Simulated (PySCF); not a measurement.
PySCF was given this input:
```python
from pyscf import gto, scf, dft

mol = gto.M(
    atom='''
O     1.13637858   -0.23245903    0.05644501
O     0.00065138    0.46397079   -0.01013412
O    -1.13702995   -0.23151176   -0.04631090
''',
    basis='sto-3g',
    verbose=4,
)

mf = dft.RKS(mol)
mf.xc = 'blyp'
mf.kernel()
mf.analyze()
```

Q: Give the nuclear repulsion energy at the level BLYP/STO-3G (PySCF).

A: 65.6609 Eh

Q: What is the computed dipole moment (BLYP/STO-3G)?

A: 0.29 D

Q: What is the computed HOMO energy (BLYP/STO-3G)?

A: -2.74 eV

Q: What is the computed total energy (BLYP/STO-3G)?

A: -222.3326 Eh

Q: Estimate the number of basis functions that BLYP/STO-3G returns for this input.

A: 15

Q: Give the HOMO-LUMO gap at the level BLYP/STO-3G.

A: 1.08 eV
